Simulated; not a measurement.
A run for the program: R-r2SCAN/def2-TZVPPD on CH2O (SMILES C=O). Files ending in .json are basis or fitting sets from the Basis Set Exchange.

Input:
```yaml
crystal:
  periodic: [false, false, false]
  atoms:
    - {symbol: C, position_ang: [0.56826895, 0.25543599, 3.42320696]}
    - {symbol: O, position_ang: [-0.48485864, 0.17529667, 2.85130498]}
    - {symbol: H, position_ang: [0.62649553, 0.32383642, 4.52573240]}
    - {symbol: H, position_ang: [1.52788451, 0.26458728, 2.87541006]}
basis:
  gaussian:
    orbitals: def2-TZVPPD.json
hamiltonian:
  xc: {name: r2SCAN}
scf: {lower_state_search: off}
```

### Question
What total energy does the run end on?

### Answer
-114.4871 hartree.
